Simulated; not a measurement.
Input (CCSD(T)/aug-cc-pVDZ):

Input:
```yaml
crystal:
  periodic: [false, false, false]
  atoms:
    - {symbol: F, position_ang: [-0.00000000, -0.00000000, -0.64654644]}
    - {symbol: F, position_ang: [0.00000000, 0.00000000, 0.64654644]}
basis:
  gaussian:
    orbitals: aug-cc-pVDZ
total_charge: 1
magnetization: {spin_polarized: true, initial_magnetization: 1}
correlation: {method: ccsd_t, electrons: outside_noble_gas}
output: {forces: true}
```

End of the output:

```
cycle   8  -11.57560344 eV  change    4.4e-5 eV  update   4.0e-5
cycle   9  -11.57560768 eV  change   -4.2e-6 eV  update   1.4e-5
cycle  10  -11.57561152 eV  change   -3.8e-6 eV  update   5.3e-6
cycle  11  -11.57560921 eV  change    2.3e-6 eV  update   1.5e-6
cycle  12  -11.57560960 eV  change   -3.8e-7 eV  update   4.9e-7
cycle  13  -11.57560858 eV  change    1.0e-6 eV  update   2.1e-7
coupled cluster: 0.16 GiB planned
perturbative correction -0.40158336 eV, -0.0147579163 hartree
WARN: these amplitudes may be one of several solutions (largest doubles amplitude 0.12, level shift 4.36 eV)
the calculation of the forces begins
densities: 0.17 GiB planned
Total energy: -5403.41209825 eV, -198.5717320464 hartree
Atom 0 at    -0.000000    -0.000000    -0.646546 Å, force    -0.000000    -0.000000    -1.853571 eV/Å
Atom 1 at     0.000000     0.000000     0.646546 Å, force    -0.000000    -0.000000     1.853571 eV/Å
Dipole moment:     0.000000    -0.000000     0.000000 e Å
```

The program attaches cautions to this result: other roots.
